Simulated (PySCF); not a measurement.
Gas-phase reaction: 2 SiHF₂ + C₂H₆ + 2 CH₂ → 2 (CH₃)₂SiF₂

Method: PySCF energies (xtb for GFN2) plus ideal-gas RRHO corrections (1 bar). † marks an energy on the PBE0/def2-TZVP geometry and frequencies; other levels use their own. 6-31G* has spherical d functions here. Open shells (unrestricted): SiHF₂ (multiplicity 2), CH₂ (multiplicity 3); the rest are closed-shell singlets. GFN2 has no spin-polarisation term. SiHF₂: computed as isolated molecules; such fragments, hydroxides, amides, oligomers or adducts are transient or little studied in the gas.

```csv
level,"ΔH°(298 K), kJ"
GFN2-xTB,___
HF/6-31G*,-1017
M06-2X/def2-TZVP†,___
LDA/def2-TZVP†,-1532
ωB97X-V/def2-TZVP†,-1397
```

Q: Some entries are withheld; supply them.

A: 
- GFN2-xTB, ΔH°(298 K), kJ: -1431
- M06-2X/def2-TZVP†, ΔH°(298 K), kJ: -1346
